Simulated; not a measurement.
We consider 1T (CdI2-type) TaS₂ (undistorted form, which takes a superstructure on cooling), described by r²SCAN-D4 (PAW).

Run with plane-wave cutoff 560 eV, 18×18×10 k mesh (along the axes of the cell as run), Fermi–Dirac smearing 0.05 eV, scalar-relativistic PAW data made under PBE.

Energies at three volumes about the minimum:

```csv
V (Å³/atom),E − E_lowest (meV/atom)
19.374,0.85
19.770,0.00
20.165,0.68
```

### Question
Fit a parabola by hand: where is the minimum, and what is the bulk modulus?

### Answer
Slopes: (0.00 − 0.85)/(19.770 − 19.374) = -2.146 and (0.68 − 0.00)/(20.165 − 19.770) = 1.722 meV/Å³. Curvature E″ = 2 × (1.722 − (-2.146))/(20.165 − 19.374) = 9.780 meV/Å⁶. From the middle of the first interval, the slope vanishes at V0 = 19.5720 − (-2.146)/9.780 = 19.791 Å³/atom. B = V0 E″ = 19.791 × 9.780 meV/Å³ × 0.1602 GPa per meV/Å³ = 31.0 GPa. The full Birch–Murnaghan fit to all volumes gives V0 = 19.773 Å³/atom and B0 = 30.7 GPa.

Shape and atoms are relaxed at each volume.

Note: the bulk modulus comes from volumes at which shape and atoms were relaxed.
